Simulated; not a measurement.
Species: N₂O, charge 0, multiplicity 3. 
Geometry from a B3LYP-D3(BJ)/def2-TZVP optimisation:
```
N
N 1 1.2038
O 1 1.2714 2 122.37
```
Charge 0, spin multiplicity 3.

Parts of the frozen-core correlation energy in cc-pVDZ (hartree). Frozen orbitals: 3; correlated occupied orbitals by spin: 9 and 7; virtual: 30 and 32.

| term | value |
|---|---|
| reference (HF) | -183.64007 |
| MP2 opposite-spin | (withheld) |
| MP2 same-spin | -0.11565 |
| CCSD correlation | -0.46081 |
| (T) | -0.01755 |
| CCSDT minus CCSD(T) | -0.00185 |
| T1 diagnostic | 0.052 |
| largest doubles amplitude | (withheld) |
| <S^2> of the reference | (withheld) |

Q: What belongs in the gaps?

A: 
- MP2 opposite-spin, value: -0.30282
- largest doubles amplitude, value: 0.115
- <S^2> of the reference, value: 2.193
